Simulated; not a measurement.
**2H MoTe₂: smallest direct gap on the k points sampled by level of theory**

No measured value is used here.

| level (code) | value (eV) | cell (Å³/atom) |
|---|---|---|
| LDA+SOC | 0.97 | 24.96 |
| PBE+SOC | 0.98 | 24.96 |
| PBE-D3(BJ) | 1.03 | 24.17 |
| PBEsol-D3(BJ) | 0.79 | 22.69 |
| r²SCAN+SOC | ___ | 24.96 |
| r²SCAN+rVV10 | 1.09 | 25.67 |
| HSE06+SOC | ___ | 24.96 |

Question: Fill in the missing entries.

Answer: 
- r²SCAN+SOC, value (eV): 1.06
- HSE06+SOC, value (eV): 1.32

At these levels the smallest gap is indirect and lower: LDA+SOC 0.67, PBE+SOC 0.69, PBE-D3(BJ) 0.59, PBEsol-D3(BJ) 0.31, r²SCAN+SOC 0.81, r²SCAN+rVV10 0.87, HSE06+SOC 1.08 eV. Computed values are for a static lattice. Levels without +SOC have no spin–orbit coupling; where heavier elements are present it shifts gaps, mostly down, and can invert bands.  Values are at the measured cell; PBE-D3(BJ) at the level's own equilibrium cell; PBEsol-D3(BJ) at the level's own equilibrium cell; r²SCAN+rVV10 at the level's own relaxed cell. Cutoffs and k meshes differ between the levels. The program's density-functional and Hartree–Fock values are scalar-relativistic unless marked +SOC, with PAW data made under PBE.
